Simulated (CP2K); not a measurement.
# CH3ClSi (SMILES C[Si]Cl): BLYP-D2/DZVP-MOLOPT-SCAN-GTH (core potential, ngrids 5)

What is the energy difference between two shapes of CH3ClSi at BLYP-D2/DZVP-MOLOPT-SCAN-GTH (core potential, ngrids 5)? 

The results are computed with CP2K 2026.2.

### 1 The structure to begin with

CH3ClSi: 6 atoms, total charge 0, spin state singlet. SMILES: `C[Si]Cl`. The coordinates come from a PBE0-D4/def2-TZVP relaxation.

Bond lengths: C1–Si2 1.887 Å, Si2–Cl3 2.093 Å, C1–H4 1.096 Å, C1–H5 1.093 Å, C1–H6 1.096 Å. Angles: C1–Si2–Cl3 98.3°, Si2–C1–H4 110.2°, Si2–C1–H5 111.6°, Si2–C1–H6 110.2°, H4–C1–H5 109.0°, H4–C1–H6 106.7°, H5–C1–H6 109.0°.

### 2 The energy at BLYP-D2/DZVP-MOLOPT-SCAN-GTH (core potential, ngrids 5)

molecule.inp reads:

```
&GLOBAL
   PROJECT molecule
   RUN_TYPE ENERGY
   PRINT_LEVEL MEDIUM
&END GLOBAL

&FORCE_EVAL
   METHOD QS
   &DFT
      BASIS_SET_FILE_NAME BASIS_MOLOPT_UZH
      POTENTIAL_FILE_NAME GTH_POTENTIALS
      &QS
         METHOD GPW
         EPS_DEFAULT 1.0E-10
      &END QS
      &MGRID
         CUTOFF 320
         REL_CUTOFF 40
         NGRIDS 5
      &END MGRID
      &POISSON
         PERIODIC NONE
         POISSON_SOLVER MT
         &MT
            ALPHA 7
            REL_CUTOFF 1.5
         &END MT
      &END POISSON
      &SCF
         SCF_GUESS ATOMIC
         EPS_SCF 1.0E-06
         MAX_SCF 50
         &OT
            MINIMIZER DIIS
            PRECONDITIONER FULL_ALL
         &END OT
         &OUTER_SCF
            EPS_SCF 1.0E-06
            MAX_SCF 10
         &END OUTER_SCF
      &END SCF
      &XC
         &XC_FUNCTIONAL BLYP
         &END XC_FUNCTIONAL
         &VDW_POTENTIAL
            POTENTIAL_TYPE PAIR_POTENTIAL
            &PAIR_POTENTIAL
               TYPE DFTD2
               REFERENCE_FUNCTIONAL BLYP
               R_CUTOFF 15
            &END PAIR_POTENTIAL
         &END VDW_POTENTIAL
      &END XC
      &PRINT
         &MOMENTS
            PERIODIC F
            REFERENCE COM
            MAX_MOMENT 1
         &END MOMENTS
         &MO_CUBES
            NLUMO 3
            NHOMO -1
            WRITE_CUBE F
         &END MO_CUBES
         &HIRSHFELD OFF
         &END HIRSHFELD
      &END PRINT
   &END DFT
   &SUBSYS
      &CELL
         ABC 12.4 11.8 11.5
         PERIODIC NONE
      &END CELL
      &COORD
         UNIT bohr
         C     -0.7953857     0.7109150    -0.3346705
         Si     0.4312355    -1.2133931     2.4058103
         Cl     3.5105442    -2.8986509     0.5829805
         H      0.6685851     2.0140701    -1.0042005
         H     -2.4730846     1.7950508     0.1891616
         H     -1.2625260    -0.5291233    -1.9263868
      &END COORD
      &TOPOLOGY
         &CENTER_COORDINATES
         &END CENTER_COORDINATES
      &END TOPOLOGY
      &KIND C
         BASIS_SET DZVP-MOLOPT-SCAN-GTH-q4
         POTENTIAL GTH-BLYP-q4
      &END KIND
      &KIND Si
         BASIS_SET DZVP-MOLOPT-SCAN-GTH-q4
         POTENTIAL GTH-BLYP-q4
      &END KIND
      &KIND Cl
         BASIS_SET DZVP-MOLOPT-SCAN-GTH-q7
         POTENTIAL GTH-BLYP-q7
      &END KIND
      &KIND H
         BASIS_SET DZVP-MOLOPT-SCAN-GTH-q1
         POTENTIAL GTH-BLYP-q1
      &END KIND
   &END SUBSYS
&END FORCE_EVAL
```

On the command line:

```
$ OMP_NUM_THREADS=1 cp2k.psmp molecule.inp > molecule.out
```

The log of the run:

```text
CP2K| version string:                                       CP2K version 2026.2
[...]
 GLOBAL| Method name                                                        CP2K
[...]
 GLOBAL| Run type                                                         ENERGY
[...]
 DFT| Spin restricted Kohn-Sham (RKS) calculation                            RKS
 DFT| Multiplicity                                                             1
[...]
 DFT| Charge                                                                   0
[...]
 FUNCTIONAL| BECKE88:
 FUNCTIONAL| LYP:
[...]
 QS| Method:                                                                 GPW
[...]
 QS| Density cutoff [a.u.]:                                                160.0
[...]
 QS| Relative density cutoff [a.u.]:                                        20.0
[...]
                             - Atoms:                                          6
[...]
                             - Spherical basis functions:                     54
[...]
 Number of electrons:                                                         18
[...]
     1 OT DIIS     0.15E+00    1.2     0.14856955       -25.5434090008 -2.55E+01
[...]
    16 OT DIIS     0.15E+00    0.9     0.00000055       -26.2712095710 -4.64E-11
  *** SCF run converged in    16 steps ***
[...]
  Overlap energy of the core charge distribution:               0.00000080307666
  Self energy of the core charge distribution:                -61.55417115985248
  Core Hamiltonian energy:                                     15.67444286639618
  Hartree energy:                                              26.41550810319299
  Exchange-correlation energy:                                 -6.80373655127118
  Dispersion energy:                                           -0.00325363251083
  Total energy:                                               -26.27120957096866
[...]
                     Mulliken Population Analysis
 #  Atom  Element  Kind  Atomic population                           Net charge
       1     C        1          4.267805                             -0.267805
       2     Si       2          3.559465                              0.440535
       3     Cl       3          7.283568                             -0.283568
       4     H        4          0.959115                              0.040885
       5     H        4          0.970920                              0.029080
       6     H        4          0.959126                              0.040874
 # Total charge                             18.000000                  0.000000
[...]
  Dipole moment [Debye]
    X= -0.1307425E+01 Y=  0.1109561E+01 Z= -0.3167707E+00  Total=      1.7437977
[...]
 HOMO - LUMO gap [eV] :    2.328921
 ENERGY| Total FORCE_EVAL ( QS ) energy [hartree]            -26.271209570968658
[...]
```

Run time: 17 s. Hardware: 1 thread of Arm Neoverse V2, shared host; peak memory 1 GiB.

### 3 The distorted shape at the same level

job.inp reads:

```
&GLOBAL
   PROJECT_NAME job
   RUN_TYPE ENERGY
   PRINT_LEVEL MEDIUM
&END GLOBAL

&FORCE_EVAL
   METHOD QS
   &DFT
      BASIS_SET_FILE_NAME BASIS_MOLOPT_UZH
      POTENTIAL_FILE_NAME GTH_POTENTIALS
      CHARGE 0
      MULTIPLICITY 1
      &QS
         METHOD GPW
         EPS_DEFAULT 1.0E-10
      &END QS
      &MGRID
         CUTOFF 320
         REL_CUTOFF 40
         NGRIDS 5
      &END MGRID
      &POISSON
         PERIODIC NONE
         POISSON_SOLVER MT
         &MT
            ALPHA 7
            REL_CUTOFF 1.5
         &END MT
      &END POISSON
      &SCF
         SCF_GUESS ATOMIC
         EPS_SCF 1.0E-06
         MAX_SCF 50
         &OT ON
            MINIMIZER DIIS
            PRECONDITIONER FULL_ALL
         &END OT
         &OUTER_SCF
            EPS_SCF 1.0E-06
            MAX_SCF 10
         &END OUTER_SCF
      &END SCF
      &XC
         &XC_FUNCTIONAL BLYP
         &END XC_FUNCTIONAL
         &VDW_POTENTIAL
            POTENTIAL_TYPE PAIR_POTENTIAL
            &PAIR_POTENTIAL
               TYPE DFTD2
               REFERENCE_FUNCTIONAL BLYP
               R_CUTOFF 15
            &END PAIR_POTENTIAL
         &END VDW_POTENTIAL
      &END XC
      &PRINT
         &MOMENTS
            PERIODIC F
            REFERENCE COM
            MAX_MOMENT 1
         &END MOMENTS
         &MO_CUBES
            NLUMO 3
            NHOMO -1
            WRITE_CUBE F
         &END MO_CUBES
         &HIRSHFELD OFF
         &END HIRSHFELD
      &END PRINT
   &END DFT
   &SUBSYS
      &CELL
         ABC [angstrom] 12.5 11.9 11.4
         PERIODIC NONE
      &END CELL
      &COORD
         UNIT bohr
         C     -0.7476229     0.5987862    -0.2685546
         Si     0.5426008    -1.4298348     2.3551902
         Cl     3.6634930    -3.0512331     0.7404098
         H      0.7401056     2.0477904    -1.0131937
         H     -2.5960434     1.7705713     0.2298984
         H     -1.2830277    -0.6266577    -1.8154070
      &END COORD
      &TOPOLOGY
         &CENTER_COORDINATES
         &END CENTER_COORDINATES
      &END TOPOLOGY
      &KIND C
         BASIS_SET DZVP-MOLOPT-SCAN-GTH-q4
         POTENTIAL GTH-BLYP-q4
      &END KIND
      &KIND Si
         BASIS_SET DZVP-MOLOPT-SCAN-GTH-q4
         POTENTIAL GTH-BLYP-q4
      &END KIND
      &KIND Cl
         BASIS_SET DZVP-MOLOPT-SCAN-GTH-q7
         POTENTIAL GTH-BLYP-q7
      &END KIND
      &KIND H
         BASIS_SET DZVP-MOLOPT-SCAN-GTH-q1
         POTENTIAL GTH-BLYP-q1
      &END KIND
   &END SUBSYS
&END FORCE_EVAL
```

On the command line:

```
$ OMP_NUM_THREADS=1 cp2k.psmp -i job.inp > job.out 2>&1
```

The log of the run, cut to the lines that bear on the results:

```text
CP2K| version string:                                       CP2K version 2026.2
[...]
 GLOBAL| Method name                                                        CP2K
[...]
 GLOBAL| Run type                                                         ENERGY
[...]
 DFT| Spin restricted Kohn-Sham (RKS) calculation                            RKS
 DFT| Multiplicity                                                             1
[...]
 DFT| Charge                                                                   0
[...]
 FUNCTIONAL| BECKE88:
 FUNCTIONAL| LYP:
[...]
 QS| Method:                                                                 GPW
[...]
 QS| Density cutoff [a.u.]:                                                160.0
[...]
 QS| Relative density cutoff [a.u.]:                                        20.0
[...]
                             - Atoms:                                          6
[...]
                             - Spherical basis functions:                     54
[...]
 Number of electrons:                                                         18
[...]
     1 OT DIIS     0.15E+00    1.3     0.14937875       -25.5076252914 -2.55E+01
[...]
    16 OT DIIS     0.15E+00    1.0     0.00000057       -26.2622039963 -4.63E-11
  *** SCF run converged in    16 steps ***
[...]
  Overlap energy of the core charge distribution:               0.00000043449877
  Self energy of the core charge distribution:                -61.55417115985248
  Core Hamiltonian energy:                                     15.57039176856544
  Hartree energy:                                              26.49236055157108
  Exchange-correlation energy:                                 -6.76714111734178
  Dispersion energy:                                           -0.00364447374419
  Total energy:                                               -26.26220399630316
[...]
                     Mulliken Population Analysis
 #  Atom  Element  Kind  Atomic population                           Net charge
       1     C        1          4.315785                             -0.315785
       2     Si       2          3.566683                              0.433317
       3     Cl       3          7.259683                             -0.259683
[...]
  Dipole moment [Debye]
    X= -0.1060913E+01 Y=  0.1005237E+01 Z= -0.5925117E+00  Total=      1.5770564
[...]
 HOMO - LUMO gap [eV] :    2.223830
 ENERGY| Total FORCE_EVAL ( QS ) energy [hartree]            -26.262203996303157
[...]
```

Run time: 19 s. Hardware: 1 thread of Arm Neoverse V2, shared host; peak memory 1.1 GiB.

### 4 Results

Level: BLYP-D2/DZVP-MOLOPT-SCAN-GTH (core potential, ngrids 5).

```
                              quantity         value
             first shape: total energy  -26.27121 Eh
            first shape: dipole moment        1.74 D
              first shape: HOMO energy      -5.20 eV
              first shape: LUMO energy      -2.87 eV
            first shape: HOMO–LUMO gap       2.33 eV
        first shape: dispersion energy  -8.54 kJ/mol
         distorted shape: total energy  -26.26220 Eh
        distorted shape: dipole moment        1.58 D
          distorted shape: HOMO energy      -4.99 eV
          distorted shape: LUMO energy      -2.76 eV
        distorted shape: HOMO–LUMO gap       2.22 eV
    distorted shape: dispersion energy  -9.57 kJ/mol
energy change with the atoms displaced      0.245 eV
```

What this shows: With the atoms displaced the energy rises by 0.25 eV (23.6 kJ/mol). The first shape isn't relaxed at this level, so the change isn't measured from a minimum.
